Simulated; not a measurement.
A run for the program: R-B3LYP/def2-TZVPPD on H2S (SMILES S). Files ending in .json are basis or fitting sets from the Basis Set Exchange.

Input:
```yaml
crystal:
  periodic: [false, false, false]
  atoms:
    - {symbol: S, position_ang: [-1.01864321, 0.17603342, -0.21559395]}
    - {symbol: H, position_ang: [0.06164805, 0.84854057, -0.64360260]}
    - {symbol: H, position_ang: [-0.30103800, -0.53718022, 0.66928767]}
basis:
  gaussian:
    orbitals: def2-TZVPPD.json
hamiltonian:
  xc: {name: B3LYP}
scf: {lower_state_search: off}
```

It printed:

```
WARN dft: RAYON_NUM_THREADS=2 ignored (pool sized by the plan → 2); use --threads N
Functional definition: B3LYP
these checks for a lower state are left out or cut short: stability, starts, cluster_reference, orbital_swaps, neighbouring_geometries, increment
integrals: 0.01 GiB planned
462 factors; their error is unknown
mean field: 0.18 GiB planned
mean field evaluation 1: about -10868.4323 eV, gradient 1.4e1 eV
mean field evaluation 2: about -10868.5304 eV, gradient 1.4e1 eV
mean field evaluation 4: about -10868.9701 eV, gradient 4.5e-1 eV
mean field evaluation 8: about -10868.9894 eV, gradient 1.9e-3 eV
mean field -10868.98944530 eV, -399.4279948491 hartree, gradient 6.7e-6 eV, S^2 0.000000; 0 other end points of the search recorded, 0 dependent functions left out
reference -10868.98966019 eV, -399.4280027461 hartree; 9, 9 occupied and 76, 76 virtual orbitals, 462 factors
Total energy: -10868.98966019 eV, -399.4280027461 hartree
Checks for a lower state left out: stability, starts, cluster_reference, orbital_swaps, neighbouring_geometries, increment
```

The run converged.

Cost: very roughly 0.6 core-seconds.
